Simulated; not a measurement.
System: sulfur atom, S, charge 0, multiplicity 3.

Wanted: singlet-triplet gap (E(singlet) - E(triplet); the singlet is one closed-shell determinant, which may describe it poorly; each state is the SCF solution reached for its spin; for the singlet the Hartree-Fock reference is unstable and T1 is 0.012), in kcal/mol. Cores are frozen in the correlated levels unless marked. UHF or UKS for open shells. Spin-orbit coupling is left out. Non-relativistic. CBS marks a two-point X^-3 extrapolation of the correlation energy; Hartree-Fock from the larger set.

```tsv
level	program	singlet-triplet gap (kcal/mol)
HF/aug-cc-pV(D+d)Z	unnamed code	52.3
```

**Question.** Estimate the value at CCSD(T)/CBS(aug-cc-pV(T+d)Z,aug-cc-pV(Q+d)Z) as computed with an electronic-structure code.

**Answer.** 29.6 kcal/mol, so HF/aug-cc-pV(D+d)Z differs from it by 22.7 kcal/mol.
